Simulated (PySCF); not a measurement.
Simulated C 1s region for `O=C1C=CCC1` (2-cyclopenten-1-one), binding energy against the vacuum level.

Every computed line was given a Gaussian of 0.5 eV full width at half maximum and an area set by the number of equivalent atoms; the highest printed point is 100. Computed, not measured: PySCF 2.14.0, delta-SCF UKS SCAN, pcX-2 on the ionised atom, pcseg-1 elsewhere, spin-free X2C.

binding energy (eV), intensity and a bar:
```
    289.9          0 
    290.0          0 
    290.1          2 
    290.2          5 #
    290.3         11 ###
    290.4         22 #######
    290.5         36 ###########
    290.6         49 ###############
    290.7         61 ##################
    290.8         72 ######################
    290.9         84 #########################
    291.0         95 ############################
    291.1        100 ##############################
    291.2         97 #############################
    291.3         84 #########################
    291.4         65 ###################
    291.5         44 #############
    291.6         25 #######
    291.7         12 ####
    291.8          5 #
    291.9          2 
    292.0          0 
    292.1          0 
    292.2          0 
    292.3          0 
    292.4          1 
    292.5          3 #
    292.6          8 ##
    292.7         17 #####
    292.8         28 ########
    292.9         38 ###########
    293.0         41 ############
    293.1         35 ###########
    293.2         24 #######
    293.3         14 ####
    293.4          6 ##
    293.5          2 #
    293.6          1 
    293.7          0
```

Count the maxima, the lines and the sites behind this envelope.

The curve has 2 maxima (at 291.1 and 293.0 eV). Under it lie 5 lines from 5 inequivalent carbon sites. At this width some lines have no maximum of their own.

Decompose the envelope and assign each component. Numbering: `[O:1]=[C:2]1[CH:3]=[CH:4][CH2:5][CH2:6]1`.

```
position (eV)  relative area  line  atoms                    environment
       290.65              1  C 1s     C3               alkene CH carbon
       290.99              1  C 1s     C6  sp3 carbon next to a carbonyl
       291.13              1  C 1s     C4               alkene CH carbon
       291.35              1  C 1s     C5                 allylic carbon
       292.99              1  C 1s     C2         ketone carbonyl carbon
```

Lowest listed C 1s: C3, bonded to C (double bond), C and H. Highest, 2.34 eV above it: C2, bonded to O (double bond) and 2 C. Summing the Pauling electronegativity differences to the bonded atoms, each weighted by its formal bond order, gives -0.35 for the lowest site and +1.78 for the highest; no listed site has a larger sum than the highest. The smallest sum, -0.70, belongs to C6, 0.34 eV above the lowest.

No satellites, vibrations or lifetime broadening are included. Geometry: PBE0-D3(BJ)/def2-SVP; no solvent, vibrations or thermal averaging.

The PySCF run behind this (12 atoms in its input) needed 38 s on one thread (processor not recorded).
